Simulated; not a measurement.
**PO, quartet along the distance O1-P2**

Starting geometry (PBE0/def2-TZVP stationary point for this spin):

```xyz
2

O     0.0000    0.0000    0.0000
P     0.0000    0.0000    1.7189
```

From there P2 moves along the line of the two atoms named below, all else staying in place; atoms are numbered as listed. Energies are in eV, counted from the starting geometry at the same level.

Basis 6-31G. Only valence electrons are correlated (noble-gas cores frozen). Prefix R: restricted or restricted open-shell reference; prefix U: unrestricted.

Unrestricted rows (U) aren't spin-pure: their determinants' ⟨S²⟩ exceeds S(S+1) by up to 1.00, so they mix in states of higher spin. Coupled cluster chose its determinant by a search with trial CCSD, here up to 0.31 eV above the lowest Hartree–Fock solution of its kind, and MP2 stands on that determinant too. For open shells CISD and CISDTQ are restricted-active-space CI with the open shells as a complete middle space. A value is left out where its run failed or describes another state than the reference as far as symmetry and spin tell, or, spin-broken singlets apart, can't be checked. The reference follows the lowest state, whose symmetry changes from Σ⁻ or Δ to Π between 1.372 and 1.552, from Π to Σ⁺ or Δ between 3.720 and 4.658, from Σ⁺ or Δ to Π between 4.658 and 5.713.

Full CI is exact within this basis and frozen core; it isn't the basis-set limit. The frozen core follows each run's orbitals, which can shift R against U totals by a few meV.

```tsv
distance O1-P2 (Å)	full CI	unpaired electrons (full CI)	error UMP2	error UCCSD	error UCCSDT	error CISDTQ	error UCCSDT(Q)	error UCCSDTQ
1.372	4.204	3.02	0.073	0.027	0.011	0.016	-0.001	0.001
1.552	1.294	3.02	-0.047	-0.022	-0.002	-0.001	0.000	0.000
1.719	0.000	3.03	0.000	0.000	0.000	0.000	0.000	0.000
1.876	-0.307	3.05	0.067	0.030	0.003	0.001	-0.001	0.000
2.059	-0.157	3.12	0.406	0.076	0.007	0.003	-0.003	0.000
2.392	0.452	3.52	1.096	0.146	0.007	0.009	-0.015	0.001
2.803	0.843	4.52	0.993	0.257	-0.006*	0.036	-0.017*	0.000*
3.127	0.905	4.86	0.987	0.272*	-0.018*	0.038	-0.015*	0.000*
3.720	0.922	4.99	1.000	0.261*	0.002*	0.038	0.010*	0.000*
4.658	0.930	5.00	1.003	0.254*	-0.011*	0.032	-0.003*	-0.002*
5.713	0.933	5.00	–	–	–	0.032	–	–
```

An asterisk marks runs whose energy the program itself flagged as in doubt.

Unpaired electrons are Σ n²(2−n)² over natural occupations. Errors are those of relative energies. In total energy the starting point itself misses full CI by: UMP2 0.456, UCCSD 0.083, UCCSDT 0.009, CISDTQ 0.006, UCCSDT(Q) 0.000, UCCSDTQ 0.000 eV.

Spread of the error over the points with a reference, to 5.713 Å (largest less smallest): UCCSDTQ 0.003 (10 of 11 points), UCCSDT(Q) 0.027 (10 of 11 points), UCCSDT 0.029 (10 of 11 points), CISDTQ 0.039, UCCSD 0.295 (10 of 11 points), UMP2 1.143 (10 of 11 points) eV.

Time and hardware: 277 timed runs behind this (inputs of 2 atoms; 2 unconverged or failed) lasted 0.24 s to 9.2 min of wall time each (median 3.4 s), on one thread of Arm Neoverse V1. Among them: PBE0/6-31G (11 runs), 0.66 to 16 s each; PBE/6-31G (11 runs), 0.78 to 15 s each; CCSD(T)/6-31G (22 runs), 0.78 to 11 s each; CCSDT(Q)/6-31G (22 runs), 3.7 to 35 s each; CCSDTQ/6-31G (21 runs), 43 s to 7.3 min each. Launch command: `dft run in.yaml --threads 1 --pin off --events-out ev --progress --plain --max-ram 2393MiB`. Each time covers all that its run computed. The hosts were shared with other jobs. The program was a development build.
